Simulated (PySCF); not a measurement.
Structure with atom numbers: `[CH3:1][CH2:2][N:3]=[C:4]=[O:5]` (H(Xn): hydrogen on atom n).

Theoretical values (PySCF 2.14.0 with density-fitted response routines): J couplings at B3LYP/pcJ-1 (spin–dipole term only in couplings to heteroatoms), geometry: PBE0-D3(BJ)/def2-SVP, GIAO B97-2/pcSseg-2 shieldings. No solvent, one conformer, no relativistic terms, averaged over atoms made equivalent by symmetry, fast rotation or ring inversion.

Problem. Predict the 2D correlation tables (HSQC, COSY, HMBC).

Solution. 

HSQC (one-bond C–H):
```csv
δH,δC,"1J(C,H) (Hz)"
3.22 (H(C2)),40.5 (C2),147
1.30 (H(C1)),20.6 (C1),134
```

COSY cross peaks (|J| ≥ 2 Hz):
```csv
δH,δH,abs. J (Hz),bonds
3.22 (H(C2)),1.30 (H(C1)),7.9,3
```

HMBC (two and three bonds, |J| ≥ 2.5 Hz):
```csv
δH,δC [abs. J in Hz]
3.22 (H(C2)),"123.3 (C4) [4.3], 20.6 (C1) [2.6]"
1.30 (H(C1)),40.5 (C2) [3.3]
```

δ = σ(ref) − σ, references computed at the same level: 1H and 13C vs TMS.

Unscaled 3J(H,H) at this level run about 10 % above measured values. Shifts are as computed. Against solution values, carbons near 30 ppm lie about +4 ppm off and those near 130 ppm about +7 ppm. Of 1211 compounds with measured shifts, 218 miss one by over three times the rms of a fit or turn the order of signals round; such compounds aren't used in these exercises.

Wall time of the runs with 10 atoms in the input: B3LYP/pcJ-1 indirect spin-spin coupling, 13 s; B97-2/pcSseg-2 NMR shielding, 19 s. They ran on one thread of Arm Neoverse V1. The times give a sense of scale, and aren't a controlled comparison. The hosts were shared, so the times are rough.
